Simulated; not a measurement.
NH, multiplicity 3 (the spin of the measured ground state), most abundant isotopes (1.0078 and 14.0031 u). Constants from fifth-degree fits in 1/R to seven points on the lowest solution found; no spin–orbit coupling, no relativity up to Kr; ω_e x_e and α_e move by some per cent with the fit.

Correlated levels freeze the cores.

The values were computed with an electronic-structure code (Gaussian orbitals). Values without a source in brackets are computed.

Total energies (hartree; each atom in its lowest state at that level) and vibrational constants (cm⁻¹):

```tsv
level	E(NH) at r_e	E(H)	E(N)	ω_e	ω_e x_e
PBE/def2-TZVPP	-55.172176	-0.499616	-54.532142	3172	71
B3LYP/def2-TZVPP	-55.245762	-0.502154	-54.603975	3260	71
wB97M-V/def2-TZVPP	-55.221978	-0.494111	-54.592608	3334	69
CCSD(T)/def2-QZVPP	-55.155046	-0.499983	-54.525016	3286	79
```

### Question
Work out D_e and D₀ in eV.

### Answer

D_e = E(H) + E(N) − E(molecule), times 27.2114 eV; D₀ = D_e − (ω_e/2 − ω_e x_e/4)/8065.54.
- PBE/def2-TZVPP: D_e = 3.821, zero point 0.194, D₀ = 3.627 eV, 0.22 eV from the measured value
- B3LYP/def2-TZVPP: D_e = 3.800, zero point 0.200, D₀ = 3.600 eV, 0.20 eV from the measured value
- wB97M-V/def2-TZVPP: D_e = 3.681, zero point 0.205, D₀ = 3.476 eV, 0.07 eV from the measured value
- CCSD(T)/def2-QZVPP: D_e = 3.539, zero point 0.201, D₀ = 3.337 eV, -0.07 eV from the measured value
Measured D₀ = 3.404 eV [from 0 K enthalpies of formation in NIST CCCBDB]; it holds the spin–orbit terms that these runs lack.

The program is a first-principles code.
